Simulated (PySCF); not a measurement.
**XPS shifts beside NMR shieldings**

C5H8O.
SMILES with atom numbers: `[CH2:1]=[CH:2]/[CH:3]=[CH:4]\[CH2:5][OH:6]`

Binding energies: delta-SCF UKS SCAN, pcX-2 on the ionised atom, pcseg-1 elsewhere, spin-free X2C (PySCF 2.14.0). Shieldings: GIAO PBE0/pcSseg-1, non-relativistic, same geometry.

```
atom  C 1s (eV)
  C1     289.90
  C2     290.66
  C3     290.39
  C4     290.04
  C5     292.20
```

**Question.** What are the absolute isotropic shieldings of these atoms?

**Answer.** 
```tsv
atom	environment	C 1s (eV)	isotropic shielding (ppm)
C1	terminal =CH2 carbon	289.90	61.2
C4	alkene CH carbon	290.04	42.1
C3	alkene CH carbon	290.39	51.4
C2	alkene CH carbon	290.66	47.1
C5	carbinol carbon (C–OH)	292.20	121.1
```

**Question.** Among the listed atoms, is the one with the highest binding energy also the least shielded?

**Answer.** No. The highest binding energy is at C5 (292.20 eV, shielding 121.1 ppm), the lowest shielding at C4 (42.1 ppm, 290.04 eV).

By binding energy: C1 < C4 < C3 < C2 < C5. By shielding: C4 < C2 < C3 < C1 < C5.

Spin contamination (⟨S²⟩ against 0.75 for a pure doublet) is marked for C 1s of C2 (0.91) and C 1s of C3 (0.86), which makes these values less certain. Isolated species at its GFN2-xTB geometry (one conformer only).

Shape of the structure used: `[CH2:1]=[CH:2]/[CH:3]=[CH:4]\[CH2:5][OH:6]`: C1–C2–C3–C4 179°, C3–C4–C5–O6 176°, H–O6–C5–C4 -57°.

Of two timed runs behind this (inputs of 14 atoms), the shorter needed 12 s of wall time and the longer 86 s, on one thread (processor not recorded). Of these: PBE0/pcSseg-1 NMR shielding, 12 s.
